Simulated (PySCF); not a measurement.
# SiN: changing the method, part 2 of 3

PySCF 2.14.0; each run moves one setting of the base script, with the edits that it forces. The steps go on from the part before.

## (5) NEVPT2 (ROHF)

Edit 3 changes step after the SCF: mp2 → nevpt2; SCF type: UHF → ROHF; active space: none → 7 electrons in 8 orbitals.

input.py

```python
from pyscf import gto, scf, mcscf, mrpt

mol = gto.M(
    atom='Si 0 0 0; N 0 0 1.593',
    basis='lanl2dz',
    ecp={'Si': 'lanl2dz'},
    charge=0,
    spin=1,
    verbose=4,
)
mf = scf.ROHF(mol)
mf = mf.newton()
mf.kernel()
mc = mcscf.CASSCF(mf, 8, 7)
mc.kernel()
mc.analyze()
mrpt.NEVPT(mc).kernel()
mf.dip_moment()
print('orbital energies (hartree):', mf.mo_energy[..., max(0, mol.nelec[1]-3):mol.nelec[0]+3].round(4))
```

Launch:

```sh
> OMP_NUM_THREADS=1 python input.py
```

Standard output:

```text
PySCF version 2.14.0

[INPUT] verbose = 4
[INPUT] num. atoms = 2
[INPUT] num. electrons = 11
[INPUT] charge = 0
[INPUT] spin (= nelec alpha-beta = 2S) = 1
[INPUT] symmetry False subgroup None
[INPUT] Mole.unit = angstrom
[INPUT] Symbol           X                Y                Z      unit          X                Y                Z       unit  Magmom
[INPUT]  1 Si     0.000000000000   0.000000000000   0.000000000000 AA    0.000000000000   0.000000000000   0.000000000000 Bohr   0.0
[INPUT]  2 N      0.000000000000   0.000000000000   1.593000000000 AA    0.000000000000   0.000000000000   3.010333716432 Bohr   0.0

nuclear repulsion = 9.3012943538983
number of shells = 9
number of NR pGTOs = 37
number of NR cGTOs = 17
basis = lanl2dz
ecp = {'Si': 'lanl2dz'}

******** <class 'pyscf.soscf.newton_ah.SecondOrderROHF'> ********
method = SecondOrderROHF
initial guess = minao
damping factor = 0
level_shift factor = 0
DIIS = <class 'pyscf.scf.diis.CDIIS'>
diis_start_cycle = 1
diis_space = 8
diis_damp = 0
SCF conv_tol = 1e-09
SCF conv_tol_grad = None
SCF max_cycles = 50
direct_scf = True
direct_scf_tol = 1e-13
num. doubly occ = 5  num. singly occ = 1
******** <class 'pyscf.scf.rohf.ROHF'> Newton solver flags ********
SCF tol = 1e-09
conv_tol_grad = None
max. SCF cycles = 50
direct_scf = True
direct_scf_tol = 1e-13
max_cycle_inner = 12
max_stepsize = 0.05
ah_start_tol = 1e+09
ah_level_shift = 0
ah_conv_tol = 1e-12
ah_lindep = 1e-14
ah_start_cycle = 1
ah_max_cycle = 40
ah_grad_trust_region = 2.5
kf_interval = 4
kf_trust_region = 5
canonicalization = True
Set conv_tol_grad to 3.16228e-05
  HOMO = -0.13707980331526  LUMO = 0.108593915417993  gap/eV = 6.68512
Initial guess E= -57.7702819043478  |g|= 0.682683
macro= 0  E= -58.0384385099062  delta_E= -0.268157  |g|= 0.15014  3 KF 18 JK
macro= 1  E= -58.0520760778927  delta_E= -0.0136376  |g|= 0.0225787  3 KF 9 JK
macro= 2  E= -58.0520818888761  delta_E= -5.81098e-06  |g|= 0.000164161  2 KF 8 JK
macro= 3  E= -58.0520818888766  delta_E= -5.40012e-13  |g|= 8.61648e-06  1 KF 2 JK
Canonicalize SCF orbitals
macro X = 4  E=-58.0520818888766  |g|= 8.61648e-06  total 10 KF 42 JK
converged SCF energy = -58.0520818888766

******** <class 'pyscf.mcscf.mc1step.CASSCF'> ********
CAS (4e+3e, 8o), ncore = 2, nvir = 7
max_cycle_macro = 50
max_cycle_micro = 4
conv_tol = 1e-07
conv_tol_grad = None
orbital rotation max_stepsize = 0.02
orbital rotation threshold for CI restart = 0.01
augmented hessian ah_max_cycle = 30
augmented hessian ah_conv_tol = 1e-12
augmented hessian ah_linear dependence = 1e-14
augmented hessian ah_level shift = 1e-08
augmented hessian ah_start_tol = 2.5
augmented hessian ah_start_cycle = 3
augmented hessian ah_grad_trust_region = 3
kf_trust_region = 3
kf_interval = 4
ci_response_space = 4
ci_grad_trust_region = 3
with_dep4 0
natorb = False
canonicalization = True
sorting_mo_energy = False
ao2mo_level = 2
internal_rotation = False
******** <class 'pyscf.fci.direct_spin1.FCISolver'> ********
max. cycles = 50
conv_tol = 1e-08
davidson only = False
linear dependence = 1e-12
level shift = 0.001
max iter space = 12
nroots = 1
pspace_size = 400
spin = None
CASCI E = -58.1375239986290  S^2 = 0.7500001
Set conv_tol_grad to 0.000316228
macro iter   1 ( 21 JK    4 micro), CASSCF E = -58.1656910816533  dE = -2.81670830e-02  S^2 = 0.7500000
               |grad[o]|=0.0804  |grad[c]|=0.027  |ddm|=0.0508  |maxRot[o]|=0.314
macro iter   2 ( 21 JK    4 micro), CASSCF E = -58.1773987828297  dE = -1.17077012e-02  S^2 = 0.7500000
               |grad[o]|=0.0459  |grad[c]|=0.0153  |ddm|=0.0175  |maxRot[o]|= 0.28
macro iter   3 ( 21 JK    4 micro), CASSCF E = -58.1820094951610  dE = -4.61071233e-03  S^2 = 0.7500000
               |grad[o]|=0.0246  |grad[c]|=0.00835  |ddm|=0.00734  |maxRot[o]|=0.314
macro iter   4 ( 21 JK    4 micro), CASSCF E = -58.1847308644313  dE = -2.72136927e-03  S^2 = 0.7500000
               |grad[o]|=0.014  |grad[c]|=0.00615  |ddm|=0.00699  |maxRot[o]|=0.314
macro iter   5 ( 17 JK    4 micro), CASSCF E = -58.1855998144690  dE = -8.68950038e-04  S^2 = 0.7500000
               |grad[o]|=0.00598  |grad[c]|=0.00511  |ddm|=0.00739  |maxRot[o]|=0.235
macro iter   6 (  8 JK    3 micro), CASSCF E = -58.1856090606734  dE = -9.24620443e-06  S^2 = 0.7500000
               |grad[o]|=0.000956  |grad[c]|=0.000302  |ddm|=0.00181  |maxRot[o]|=0.0193
macro iter   7 (  3 JK    1 micro), CASSCF E = -58.1856091065663  dE = -4.58928540e-08  S^2 = 0.7500000
               |grad[o]|=0.000118  |grad[c]|=0.000134  |ddm|=0.000119  |maxRot[o]|=0.000588
1-step CASSCF converged in   7 macro (112 JK  24 micro) steps
CASSCF canonicalization
Density matrix diagonal elements [1.82955218 1.87908558 1.87885014 1.12515717 0.12651971 0.12685348
 0.02473404 0.0092477 ]
CASSCF energy = -58.1856091065663
CASCI E = -58.1856091065663  E(CI) = -11.1844273108327  S^2 = 0.7500000
Natural occ [1.92435538 1.89273332 1.88823114 1.03464607 0.11981694 0.11408874
 0.02044194 0.00568646]
Natural orbital (expansion on meta-Lowdin AOs) in CAS space
               #1        #2        #3        #4        #5
0 Si 3s          0.75996  -0.00000   0.00000   0.30328   0.00000
0 Si 4s          0.22662  -0.00000   0.00000   0.17000  -0.00000
0 Si 3px        -0.00000  -0.44045   0.29433  -0.00000   0.42993
0 Si 3py        -0.00000   0.30067   0.43116  -0.00000   0.62981
0 Si 3pz        -0.23244   0.00000  -0.00000  -0.52614  -0.00000
0 Si 4px        -0.00000  -0.13747   0.09093  -0.00000   0.16543
0 Si 4py        -0.00000   0.09384   0.13321  -0.00000   0.24233
0 Si 4pz        -0.09701   0.00000  -0.00000  -0.10331  -0.00000
1 N 1s          -0.00277   0.00000   0.00000   0.00207  -0.00000
1 N 2s          -0.33515   0.00000   0.00000   0.24760   0.00000
1 N 3s           0.01896  -0.00000   0.00000   0.03125   0.00000
1 N 2px         -0.00000  -0.68091   0.46919  -0.00000  -0.31209
1 N 2py         -0.00000   0.46482   0.68731  -0.00000  -0.45717
1 N 2pz         -0.43956   0.00000  -0.00000   0.72732   0.00000
1 N 3px         -0.00000  -0.07482   0.05324   0.00000   0.09092
1 N 3py         -0.00000   0.05107   0.07799   0.00000   0.13318
1 N 3pz         -0.04196   0.00000   0.00000  -0.01840  -0.00000
               #6        #7        #8
0 Si 3s         -0.00000   0.29880  -0.00000
0 Si 4s          0.00000   0.12901  -0.00000
0 Si 3px         0.61358  -0.00000   0.12661
0 Si 3py        -0.41886  -0.00000   0.18547
0 Si 3pz        -0.00000   0.64899  -0.00000
0 Si 4px         0.24888   0.00000  -0.04449
0 Si 4py        -0.16990   0.00000  -0.06517
0 Si 4pz        -0.00000   0.13940  -0.00000
1 N 1s          -0.00000   0.00060  -0.00000
1 N 2s           0.00000  -0.24090   0.00000
1 N 3s          -0.00000  -0.26672  -0.00000
1 N 2px         -0.46528  -0.00000  -0.00867
1 N 2py          0.31762  -0.00000  -0.01270
1 N 2pz         -0.00000   0.41822  -0.00000
1 N 3px          0.16500   0.00000  -0.54753
1 N 3py         -0.11263   0.00000  -0.80207
1 N 3pz          0.00000  -0.38650  -0.00000
<mo_coeff-mcscf|mo_coeff-hf>  1      1        0.99999873
<mo_coeff-mcscf|mo_coeff-hf>  2      2        0.99980170
<mo_coeff-mcscf|mo_coeff-hf>  3      3        0.99993705
<mo_coeff-mcscf|mo_coeff-hf>  4      4        0.99903527
<mo_coeff-mcscf|mo_coeff-hf>  5      5        0.99920643
<mo_coeff-mcscf|mo_coeff-hf>  6      6        0.99921693
<mo_coeff-mcscf|mo_coeff-hf>  7      7        0.90634212
<mo_coeff-mcscf|mo_coeff-hf>  8      8        0.91389627
<mo_coeff-mcscf|mo_coeff-hf>  9      9        0.51427264
<mo_coeff-mcscf|mo_coeff-hf>  9      13       0.84956521
<mo_coeff-mcscf|mo_coeff-hf>  10     14      -0.85071501
<mo_coeff-mcscf|mo_coeff-hf>  11     9       -0.85674535
<mo_coeff-mcscf|mo_coeff-hf>  11     13       0.51377360
<mo_coeff-mcscf|mo_coeff-hf>  12     11       0.96836642
<mo_coeff-mcscf|mo_coeff-hf>  13     10       0.90690622
<mo_coeff-mcscf|mo_coeff-hf>  14     12       0.99918390
<mo_coeff-mcscf|mo_coeff-hf>  15     15       0.94214856
<mo_coeff-mcscf|mo_coeff-hf>  16     16       0.99331680
<mo_coeff-mcscf|mo_coeff-hf>  17     17       0.99983283
** Largest CI components **
  [alpha occ-orbitals] [beta occ-orbitals]            CI coefficient
  [0 1 2 3]            [0 1 2]                        -0.863938548016
  [0 1 2 3]            [1 2 3]                         0.268057272303
  [0 2 3 4]            [1 2 3]                         0.120127779824
  [0 2 3 4]            [0 2 4]                        -0.122884442506
  [0 1 3 5]            [1 2 3]                        -0.120717315650
  [0 1 3 5]            [0 1 5]                        -0.122581302657
 ** Mulliken pop on meta-lowdin orthogonal AOs  **
 ** Mulliken pop  **
pop of  0 Si 3s           1.44463
pop of  0 Si 4s           0.12924
pop of  0 Si 3px          0.59596
pop of  0 Si 3py          0.58988
pop of  0 Si 3pz          0.58999
pop of  0 Si 4px          0.06174
pop of  0 Si 4py          0.06053
pop of  0 Si 4pz          0.03013
pop of  1 N 1s            1.99999
pop of  1 N 2s            1.75854
pop of  1 N 3s            0.00317
pop of  1 N 2px           1.32958
pop of  1 N 2py           1.33748
pop of  1 N 2pz           1.01678
pop of  1 N 3px           0.02175
pop of  1 N 3py           0.02365
pop of  1 N 3pz           0.00698
 ** Mulliken atomic charges  **
charge of    0Si =      0.49791
charge of    1N =     -0.49791
Mulliken spin population analysis on meta-Lowdin AOs:
 ** Mulliken pop on meta-lowdin orthogonal AOs  **
 ** Mulliken pop  **
pop of  0 Si 3s           0.07249
pop of  0 Si 4s           0.02445
pop of  0 Si 3px         -0.02121
pop of  0 Si 3py         -0.01639
pop of  0 Si 3pz          0.29727
pop of  0 Si 4px         -0.00265
pop of  0 Si 4py         -0.00228
pop of  0 Si 4pz          0.01303
pop of  1 N 1s            0.00000
pop of  1 N 2s            0.04926
pop of  1 N 3s            0.00276
pop of  1 N 2px           0.03638
pop of  1 N 2py           0.03205
pop of  1 N 2pz           0.51906
pop of  1 N 3px          -0.00157
pop of  1 N 3py          -0.00224
pop of  1 N 3pz          -0.00042
 ** Mulliken atomic charges  **
charge of    0Si =      3.63529
charge of    1N =      6.36471
spop of 0 Si 3s         0.07249
spop of 0 Si 4s         0.02445
spop of 0 Si 3px       -0.02121
spop of 0 Si 3py       -0.01639
spop of 0 Si 3pz        0.29727
spop of 0 Si 4px       -0.00265
spop of 0 Si 4py       -0.00228
spop of 0 Si 4pz        0.01303
spop of 1 N 1s          0.00000
spop of 1 N 2s          0.04926
spop of 1 N 3s          0.00276
spop of 1 N 2px         0.03638
spop of 1 N 2py         0.03205
spop of 1 N 2pz         0.51906
spop of 1 N 3px        -0.00157
spop of 1 N 3py        -0.00224
spop of 1 N 3pz        -0.00042
Mulliken atomic spins:
spin of  0Si =      0.36471
spin of  1N =      0.63529

******** <class 'pyscf.mrpt.nevpt2.NEVPT'> ********
NEVPT2 (4e+3e, 8o), ncore = 2, nvir = 7
root = 0
Natural occ [1.92435538 1.89273332 1.88823114 1.03464607 0.11981694 0.11408874
 0.02044194 0.00568646]
Natural orbital (expansion on meta-Lowdin AOs) in CAS space
               #1        #2        #3        #4        #5
0 Si 3s          0.75996  -0.00000   0.00000   0.30328   0.00000
0 Si 4s          0.22662  -0.00000   0.00000   0.17000  -0.00000
0 Si 3px        -0.00000  -0.44045   0.29433  -0.00000   0.42993
0 Si 3py        -0.00000   0.30067   0.43116  -0.00000   0.62981
0 Si 3pz        -0.23244   0.00000  -0.00000  -0.52614  -0.00000
0 Si 4px        -0.00000  -0.13747   0.09093  -0.00000   0.16543
0 Si 4py        -0.00000   0.09384   0.13321  -0.00000   0.24233
0 Si 4pz        -0.09701   0.00000  -0.00000  -0.10331  -0.00000
1 N 1s          -0.00277   0.00000   0.00000   0.00207  -0.00000
1 N 2s          -0.33515   0.00000   0.00000   0.24760   0.00000
1 N 3s           0.01896  -0.00000   0.00000   0.03125   0.00000
1 N 2px         -0.00000  -0.68091   0.46919  -0.00000  -0.31209
1 N 2py         -0.00000   0.46482   0.68731  -0.00000  -0.45717
1 N 2pz         -0.43956   0.00000  -0.00000   0.72732   0.00000
1 N 3px         -0.00000  -0.07482   0.05324   0.00000   0.09092
1 N 3py         -0.00000   0.05107   0.07799   0.00000   0.13318
1 N 3pz         -0.04196   0.00000   0.00000  -0.01840  -0.00000
               #6        #7        #8
0 Si 3s         -0.00000   0.29880  -0.00000
0 Si 4s          0.00000   0.12901  -0.00000
0 Si 3px         0.61358  -0.00000   0.12661
0 Si 3py        -0.41886  -0.00000   0.18547
0 Si 3pz        -0.00000   0.64899  -0.00000
0 Si 4px         0.24888   0.00000  -0.04449
0 Si 4py        -0.16990   0.00000  -0.06517
0 Si 4pz        -0.00000   0.13940  -0.00000
1 N 1s          -0.00000   0.00060  -0.00000
1 N 2s           0.00000  -0.24090   0.00000
1 N 3s          -0.00000  -0.26672  -0.00000
1 N 2px         -0.46528  -0.00000  -0.00867
1 N 2py          0.31762  -0.00000  -0.01270
1 N 2pz         -0.00000   0.41822  -0.00000
1 N 3px          0.16500   0.00000  -0.54753
1 N 3py         -0.11263   0.00000  -0.80207
1 N 3pz          0.00000  -0.38650  -0.00000
<CAS-nat-orb|mo-hf>  3      3        0.94531872
<CAS-nat-orb|mo-hf>  4      4        0.82521690
<CAS-nat-orb|mo-hf>  4      5       -0.55722867
<CAS-nat-orb|mo-hf>  5      4        0.55794241
<CAS-nat-orb|mo-hf>  5      5        0.82627391
<CAS-nat-orb|mo-hf>  6      6        0.94384409
<CAS-nat-orb|mo-hf>  7      7        0.72121510
<CAS-nat-orb|mo-hf>  7      8        0.59192417
<CAS-nat-orb|mo-hf>  8      7       -0.58699577
<CAS-nat-orb|mo-hf>  8      8        0.71520986
<CAS-nat-orb|mo-hf>  9      9        0.51228341
<CAS-nat-orb|mo-hf>  9      13       0.84946587
<CAS-nat-orb|mo-hf>  10     14      -0.91044935
Sr    (-1)',   E = -0.01156902382894
Si    (+1)',   E = -0.00554409047337
Sijrs (0)  ,   E = -0.00170243383671
Sijr  (+1) ,   E = -0.00130254510708
Srsi  (-1) ,   E = -0.00361562965871
Srs   (-2) ,   E = -0.00368686635395
Sij   (+2) ,   E = -0.00146297829196
Sir   (0)' ,   E = -0.01454910859358
Nevpt2 Energy = -0.043432676144304
Dipole moment(X, Y, Z, Debye):  0.00000, -0.00000, -2.54870
orbital energies (hartree): [-0.4988 -0.4169 -0.4169 -0.2509  0.0496  0.0496  0.1824]
```

Run time: 1.3 s. Hardware: 1 thread of AMD EPYC 9R45, shared host.

This run: E(SCF) = -58.052082 Eh (+0.6346 eV from the base), 4 macro-iterations, E(CAS) − E(SCF) = -0.13353 Eh, NEVPT2 = -0.04343 Eh, μ = 2.55 D (of the SCF density).

Natural occupations of the active orbitals: 1.92, 1.89, 1.89, 1.03, 0.12, 0.11, 0.02, 0.01. 4 lie more than 0.1 from a whole number, so several configurations matter.

## (6) Gradient

Edit 4 changes step after the SCF: mp2 → gradient.

input.py

```python
from pyscf import gto, scf

mol = gto.M(
    atom='Si 0 0 0; N 0 0 1.593',
    basis='lanl2dz',
    ecp={'Si': 'lanl2dz'},
    charge=0,
    spin=1,
    verbose=4,
)
mf = scf.UHF(mol)
mf = mf.newton()
mf.kernel()
mf.nuc_grad_method().kernel()
mf.dip_moment()
print('orbital energies (hartree):', [e[max(0, n-3):n+3].round(4) for e, n in zip(mf.mo_energy, mol.nelec)])
```

Launch:

```sh
> OMP_NUM_THREADS=1 python input.py
```

Standard output:

```text
PySCF version 2.14.0

[INPUT] verbose = 4
[INPUT] num. atoms = 2
[INPUT] num. electrons = 11
[INPUT] charge = 0
[INPUT] spin (= nelec alpha-beta = 2S) = 1
[INPUT] symmetry False subgroup None
[INPUT] Mole.unit = angstrom
[INPUT] Symbol           X                Y                Z      unit          X                Y                Z       unit  Magmom
[INPUT]  1 Si     0.000000000000   0.000000000000   0.000000000000 AA    0.000000000000   0.000000000000   0.000000000000 Bohr   0.0
[INPUT]  2 N      0.000000000000   0.000000000000   1.593000000000 AA    0.000000000000   0.000000000000   3.010333716432 Bohr   0.0

nuclear repulsion = 9.3012943538983
number of shells = 9
number of NR pGTOs = 37
number of NR cGTOs = 17
basis = lanl2dz
ecp = {'Si': 'lanl2dz'}

******** <class 'pyscf.soscf.newton_ah.SecondOrderUHF'> ********
method = SecondOrderUHF
initial guess = minao
damping factor = 0
level_shift factor = 0
DIIS = <class 'pyscf.scf.diis.CDIIS'>
diis_start_cycle = 1
diis_space = 8
diis_damp = 0
SCF conv_tol = 1e-09
SCF conv_tol_grad = None
SCF max_cycles = 50
direct_scf = True
direct_scf_tol = 1e-13
number electrons alpha = 6  beta = 5
******** <class 'pyscf.scf.uhf.UHF'> Newton solver flags ********
SCF tol = 1e-09
conv_tol_grad = None
max. SCF cycles = 50
direct_scf = True
direct_scf_tol = 1e-13
max_cycle_inner = 12
max_stepsize = 0.05
ah_start_tol = 1e+09
ah_level_shift = 0
ah_conv_tol = 1e-12
ah_lindep = 1e-14
ah_start_cycle = 1
ah_max_cycle = 40
ah_grad_trust_region = 2.5
kf_interval = 4
kf_trust_region = 5
canonicalization = True
Set conv_tol_grad to 3.16228e-05
[... the frontier-level lines of each cycle are left out ...]

Initial guess E= -57.7702819043478  |g|= 0.529831
macro= 0  E= -58.0390315135501  delta_E= -0.26875  |g|= 0.166966  3 KF 18 JK
macro= 1  E= -58.0745553350549  delta_E= -0.0355238  |g|= 0.0378296  3 KF 10 JK
macro= 2  E= -58.0754045231568  delta_E= -0.000849188  |g|= 0.000282708  3 KF 12 JK
macro= 3  E= -58.0754045268096  delta_E= -3.65276e-09  |g|= 3.21402e-05  1 KF 5 JK
macro= 4  E= -58.0754045268096  delta_E= 1.42109e-14  |g|= 5.98886e-06  1 KF 2 JK
Canonicalize SCF orbitals
macro X = 5  E=-58.0754045268096  |g|= 5.98886e-06  total 12 KF 53 JK
converged SCF energy = -58.0754045268096  <S^2> = 1.4292003  2S+1 = 2.5916793

******** <class 'pyscf.grad.uhf.Gradients'> for <class 'pyscf.soscf.newton_ah.SecondOrderUHF'> ********
unit = Eh/Bohr
--------------- SecondOrderUHF gradients ---------------
         x                y                z
0 Si    -0.0000000000     0.0000000000     0.0421947344
1 N     0.0000000000    -0.0000000000    -0.0421947344
----------------------------------------------
Dipole moment(X, Y, Z, Debye): -0.00000, -0.00000, -0.87737
orbital energies (hartree): [array([-0.5549, -0.5549, -0.4194,  0.0643,  0.0643,  0.1845]), array([-0.4814, -0.3604, -0.3604,  0.0168,  0.0844,  0.0844])]
```

Wall time 0.46 s (1 thread of AMD EPYC 9R45, shared host).

Outcome: E(SCF) = -58.075405 Eh (no change), 5 macro-iterations, ⟨S²⟩ = 1.429, μ = 0.88 D, gradient on the second atom -0.0422 Eh/bohr.

[end of part 2 of 3]
